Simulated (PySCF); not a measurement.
**M06-L/def2-TZVPPD run of AlH (SMILES [AlH])**

What is the vertical ionisation energy of AlH at M06-L/def2-TZVPPD? The job is set up through a Python script.

Program for the calculation: PySCF 2.14.0.

5 further runs of the same task are left out: 1 that didn't finish, 4 set aside as unsound or not needed. Runs told in other sessions of the task aren't counted.

## (1) The system as given

The species is AlH (2 atoms), meant as a singlet with charge 0. SMILES: `[AlH]`. The shape comes from GFN2-xTB, which is rough for such elements, and wasn't checked as a minimum.

Bond lengths: Al1–H2 1.613 Å.

## (2) The energy at M06-L/def2-TZVPPD

Input file start.xyz:

```xyz
2
AlH
Al     0.000000     0.000000     0.000000
H      0.000000     0.000000     1.613470
```

Input file job.py:

```python
# AlH
from pyscf import gto, dft

mol = gto.Mole()
mol.atom = 'start.xyz'
mol.verbose = 3
mol.spin = 0
mol.basis = 'def2-tzvppd'
mol.max_memory = 1860
mol.build()

calc0 = dft.RKS(mol)
calc0.xc = 'm06-l'
calc0.conv_tol = 1e-10
calc0.grids.level = 5
calc0.kernel()
if not calc0.converged:
    calc0 = calc0.newton().run(calc0.mo_coeff, calc0.mo_occ)

e_final = calc0.e_tot
print('E = %.10f Eh' % e_final)
```

Started as:

```bash
$ OMP_NUM_THREADS=1 python job.py
```

Standard output:

```text
converged SCF energy = -242.967882054012
E = -242.9678820540 Eh
```

Run time: 4.8 s. Hardware: 1 thread of Arm Neoverse V2, shared host; peak memory 0.33 GiB.

## (3) The doublet cation

Input file job.py:

```python
from pyscf import gto, dft

mol = gto.M(
    atom=[
    ('Al', (0.000000, 0.000000, 0.000000)),
    ('H', (0.000000, 0.000000, 1.613470)),
],
    verbose=3,
    basis='def2-tzvppd',
    spin=1,
    max_memory=1860,
    charge=1,
)

calc0 = dft.UKS(mol)
calc0.xc = 'm06-l'
calc0.conv_tol = 1e-10
calc0.grids.level = 5
calc0.kernel()
if not calc0.converged:
    calc0 = calc0.newton().run(calc0.mo_coeff, calc0.mo_occ)

e_final = calc0.e_tot
print(f'total energy: {e_final:.8f} hartree')
```

Started as:

```bash
$ OMP_NUM_THREADS=1 python job.py
```

Standard output:

```text
WARN: HOMO -0.199215551916927 >= LUMO -0.199215551916925

converged SCF energy = -242.669289794606  <S^2> = 0.75559653  2S+1 = 2.0055887
total energy: -242.66928979 hartree
```

Run time: 9.9 s. Hardware: 1 thread of Arm Neoverse V2, shared host; peak memory 0.34 GiB.

## (4) Summary of results

At M06-L/def2-TZVPPD:

| quantity | value |
| --- | --- |
| singlet AlH: total energy | -242.96788 Eh |
| singlet AlH: dipole moment | 0.11 D |
| singlet AlH: HOMO energy | -4.99 eV |
| singlet AlH: LUMO energy | -2.11 eV |
| singlet AlH: HOMO–LUMO gap | 2.89 eV |
| doublet cation: total energy | -242.66929 Eh |
| doublet cation: HOMO energy (highest over α and β) | -13.11 eV |
| doublet cation: LUMO energy (lowest over α and β) | -11.53 eV |
| doublet cation: ⟨S²⟩ | 0.756 |
| vertical ionisation energy (to the doublet cation) | 8.125 eV |

What this shows: The vertical ionisation energy comes to 8.13 eV (784 kJ/mol). The negative HOMO energy of the first species, 4.99 eV, lies 3.13 eV below that difference.
